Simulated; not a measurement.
**doublet C5H12S+ at 6 levels**

Aim: a comparison of 6 runs (UHF/3-21G, UHF/6-31G*, U-wB97X/6-31G*, UBHLYP/6-31G*, UBLYP/6-31G*, UCCSD(T)/6-31G*) of doublet C5H12S+. 

The results are computed with an electronic-structure code.

36 further runs of the same task are left out: 36 set aside as unsound or not needed. Runs told in other sessions of the task aren't counted.

## 1. Starting point

C5H12S+ has 18 atoms, charge +1, and is taken as a doublet. As SMILES of the parent species, `CCCCSC`. Geometry: relaxed at PBE0-D4/def2-TZVP. This is one conformer, not always the lowest. That shape belongs to the parent species and isn't relaxed for this state.

Some bond lengths: C1–C2 1.518 Å, C2–C3 1.519 Å, C3–C4 1.520 Å, C4–S5 1.807 Å, S5–C6 1.796 Å, C1–H7 1.094 Å, C1–H8 1.094 Å, C1–H9 1.092 Å, C2–H10 1.094 Å, C2–H11 1.097 Å, C3–H12 1.097 Å, C3–H13 1.096 Å, C4–H14 1.094 Å, C4–H15 1.094 Å, C6–H16 1.090 Å, C6–H17 1.091 Å. Some angles: C1–C2–C3 112.7°, C2–C3–C4 114.1°, C3–C4–S5 115.7°, C4–S5–C6 100.4°, C1–C2–H10 110.1°, C1–C2–H11 109.7°, C3–C2–H10 109.0°, C3–C2–H11 109.0°, C2–C1–H7 111.1°, C2–C1–H8 111.4°.

## 2. The energy at UHF/3-21G (run 1)

Input file input.yaml:

```yaml
crystal:
  periodic: [false, false, false]
  atoms:
    - {symbol: C, position_ang: [1.055610, -0.480550, 2.329440]}
    - {symbol: C, position_ang: [1.168940, -0.245100, 0.833860]}
    - {symbol: C, position_ang: [-0.016890, -0.796250, 0.061620]}
    - {symbol: C, position_ang: [0.050040, -0.549800, -1.436940]}
    - {symbol: S, position_ang: [-0.003860, 1.182010, -1.948900]}
    - {symbol: C, position_ang: [-1.707260, 1.585930, -1.546440]}
    - {symbol: H, position_ang: [0.163220, 0.003200, 2.737010]}
    - {symbol: H, position_ang: [0.985000, -1.547380, 2.560830]}
    - {symbol: H, position_ang: [1.920660, -0.081950, 2.864070]}
    - {symbol: H, position_ang: [1.260600, 0.825700, 0.628330]}
    - {symbol: H, position_ang: [2.088100, -0.707590, 0.454690]}
    - {symbol: H, position_ang: [-0.086610, -1.879390, 0.223800]}
    - {symbol: H, position_ang: [-0.945540, -0.375800, 0.464140]}
    - {symbol: H, position_ang: [0.995160, -0.925740, -1.840160]}
    - {symbol: H, position_ang: [-0.752230, -1.082490, -1.955840]}
    - {symbol: H, position_ang: [-1.879100, 2.606020, -1.891400]}
    - {symbol: H, position_ang: [-1.895560, 1.548880, -0.472570]}
    - {symbol: H, position_ang: [-2.400270, 0.920270, -2.065500]}
basis:
  gaussian: {orbitals: 3-21G.json}
total_charge: 1
magnetization: {spin_polarized: true, initial_magnetization: 1}
hamiltonian: {xc: hf}
accuracy: high
output: {orbitals: {seedname: orbitals}}
```

The basis set 3-21G is read from a file made from the Basis Set Exchange's data (not shown).

Launch:

```console
$ dft run input.yaml --threads 1 --pin off --max-ram 3480MiB --events-out events.jsonl --progress --plain --runs-dir runs
```

Output:

```text
Warning: RAYON_NUM_THREADS=1 ignored (pool sized by the plan → 1); use --threads N
Functional definition: HF
  name "HF"
  exchange = exact_x
  correlation = 0
2074 factors; integrals over basis functions are off by at most 1.9e-8 eV
mean field evaluation 1: about -16064.6374 eV, gradient 2.5e1 eV
mean field evaluation 2: about -16065.2504 eV, gradient 2.5e1 eV
mean field evaluation 4: about -16068.7453 eV, gradient 2.5e0 eV
mean field evaluation 8: about -16068.8284 eV, gradient 1.5e-1 eV
mean field evaluation 16: about -16068.8291 eV, gradient 1.3e-7 eV
mean field -16068.82909996 eV, -590.5185775800 hartree, gradient 2.7e-8 eV, S^2 0.759029; 0 other end points of the search recorded, 0 dependent functions left out
reference -16068.82909996 eV, -590.5185775800 hartree; 29, 28 occupied and 53, 54 virtual orbitals, 2074 factors
Total energy: -16068.82909996 eV, -590.5185775800 hartree
```

Wall time 3.6 s (1 thread of Arm Neoverse V1, shared host); peak memory 0.34 GiB.

## 3. A single-point energy at UHF/6-31G(d) (spherical functions) (run 2)

Input file job.yaml:

```yaml
crystal:
  periodic: [false, false, false]
  atoms:
    - symbol: C
      position_ang: [1.055610, -0.480550, 2.329440]
    - symbol: C
      position_ang: [1.168940, -0.245100, 0.833860]
    - symbol: C
      position_ang: [-0.016890, -0.796250, 0.061620]
    - symbol: C
      position_ang: [0.050040, -0.549800, -1.436940]
    - symbol: S
      position_ang: [-0.003860, 1.182010, -1.948900]
    - symbol: C
      position_ang: [-1.707260, 1.585930, -1.546440]
    - symbol: H
      position_ang: [0.163220, 0.003200, 2.737010]
    - symbol: H
      position_ang: [0.985000, -1.547380, 2.560830]
    - symbol: H
      position_ang: [1.920660, -0.081950, 2.864070]
    - symbol: H
      position_ang: [1.260600, 0.825700, 0.628330]
    - symbol: H
      position_ang: [2.088100, -0.707590, 0.454690]
    - symbol: H
      position_ang: [-0.086610, -1.879390, 0.223800]
    - symbol: H
      position_ang: [-0.945540, -0.375800, 0.464140]
    - symbol: H
      position_ang: [0.995160, -0.925740, -1.840160]
    - symbol: H
      position_ang: [-0.752230, -1.082490, -1.955840]
    - symbol: H
      position_ang: [-1.879100, 2.606020, -1.891400]
    - symbol: H
      position_ang: [-1.895560, 1.548880, -0.472570]
    - symbol: H
      position_ang: [-2.400270, 0.920270, -2.065500]
basis:
  gaussian:
    orbitals: 6-31G_st_-spherical.json
total_charge: 1
magnetization:
  spin_polarized: true
  initial_magnetization: 1
accuracy: high
output:
  orbitals: {seedname: orbitals}
hamiltonian:
  xc: hf
```

The basis set 6-31G* is read from a file made from the Basis Set Exchange's data (not shown).

Launch:

```console
$ dft run job.yaml --threads 1 --pin off --max-ram 3480MiB --events-out events.jsonl --progress --plain --runs-dir runs
```

Output:

```text
Warning: RAYON_NUM_THREADS=1 ignored (pool sized by the plan → 1); use --threads N
[... 4 set-up lines as earlier in the session ...]
2890 factors; integrals over basis functions are off by at most 8.1e-9 eV
mean field evaluation 1: about -16146.6371 eV, gradient 2.9e1 eV
mean field evaluation 2: about -16146.6357 eV, gradient 2.9e1 eV
mean field evaluation 4: about -16151.4860 eV, gradient 3.2e0 eV
mean field evaluation 8: about -16151.6077 eV, gradient 1.3e-1 eV
mean field -16151.60810896 eV, -593.5606500510 hartree, gradient 2.4e-8 eV, S^2 0.763404; 0 other end points of the search recorded, 0 dependent functions left out
reference -16151.60810896 eV, -593.5606500510 hartree; 29, 28 occupied and 83, 84 virtual orbitals, 2890 factors
Total energy: -16151.60810896 eV, -593.5606500510 hartree
```

It took 11 s on 1 thread of Arm Neoverse V1, shared host; peak memory 0.56 GiB.

Runs 3 to 5 aren't shown in full; the table further down has their settings and results.

## 4. A single-point energy at UCCSD(T)/6-31G(d) (spherical functions) (run 6)

input.yaml: that of step 2 with these lines changed.

```diff
@@ -1 +1,4 @@
+basis:
+  gaussian:
+    orbitals: 6-31G_st_-spherical.json
 crystal:
@@ -21,8 +24,11 @@
     - {symbol: H, position_ang: [-2.400270, 0.920270, -2.065500]}
-basis:
-  gaussian: {orbitals: 3-21G.json}
 total_charge: 1
-magnetization: {spin_polarized: true, initial_magnetization: 1}
-hamiltonian: {xc: hf}
 accuracy: high
-output: {orbitals: {seedname: orbitals}}
+scf:
+  omitted_lower_state_checks: [cluster_reference, increment]
+correlation:
+  method: ccsd_t
+  frozen_orbitals: {C: 1, H: 0, S: 5}
+magnetization:
+  spin_polarized: true
+  initial_magnetization: 1
```

The basis set 6-31G* is read from a file made from the Basis Set Exchange's data (not shown).

Launch:

```console
$ dft run input.yaml --threads 1 --pin off --max-ram 3480MiB --events-out events.jsonl --progress --plain --runs-dir runs
```

Output (excerpt; [...] marks lines left out):

```text
Warning: RAYON_NUM_THREADS=1 ignored (pool sized by the plan → 1); use --threads N
[... 2 set-up lines as earlier in the session ...]
[...]
2890 factors; integrals over basis functions are off by at most 8.1e-9 eV
[...]
mean field -16151.60810896 eV, -593.5606500510 hartree, gradient 2.4e-8 eV, S^2 0.763404; 0 other end points of the search recorded, 0 dependent functions left out
10 core orbitals not correlated: weight in the atoms' cores, before any rotation towards them, 1.000 or more for the frozen orbitals, at most 0.000 for the correlated occupied ones
reference -16151.60810896 eV, -593.5606500510 hartree; 19, 18 occupied and 83, 84 virtual orbitals, 2890 factors
second order -20.41296702 eV of doubles, -0.00000000 eV of singles
cycle   1  -21.86466361 eV  change    -1.5e0 eV  update   1.0e-1
[...]
cycle  27  -22.66103979 eV  change   -1.2e-9 eV  update   3.1e-9
perturbative correction -0.66976972 eV, -0.0246135833 hartree
Total energy: -16174.93891847 eV, -594.4180414864 hartree
Checks for a lower state left out: cluster_reference, increment
```

It took 6.7 min on 1 thread of Arm Neoverse V1, shared host; peak memory 2.5 GiB.

## 5. The series

```csv
run,level,frozen core orbitals,energy (Eh),HOMO energy (eV),LUMO energy (eV),⟨S²⟩,wall time
1,UHF/3-21G,–,-590.518578,-16.59,-6.30,0.759,3.6 s
2,UHF/6-31G* (spherical functions),–,-593.560650,-16.67,-5.99,0.763,11 s
3,U-wB97X/6-31G* (spherical functions),–,-595.566001,-15.58,-8.36,0.755,2.4 min
4,UBHLYP/6-31G* (spherical functions),–,-595.488426,-14.50,-9.37,0.756,31 s
5,UBLYP/6-31G* (spherical functions),–,-595.483434,-11.81,-11.07,0.752,28 s
6,UCCSD(T)/6-31G* (spherical functions),10,-594.418041,–,–,0.763,6.7 min
```

## 6. What came out

| quantity | value |
| --- | --- |
| run 6: total energy | -594.41804 Eh |
| run 6: correlation energy (10 core orbitals frozen) | -857.4 mEh |
| run 6: (T) correction | -24.61 mEh |
| run 6: ⟨S²⟩ of the reference determinant | 0.763 |
| run 6: T1 diagnostic | 0.013 |

Totals of different functionals can't be ranked against each other. All runs together took 10 min, the longest 6.7 min.
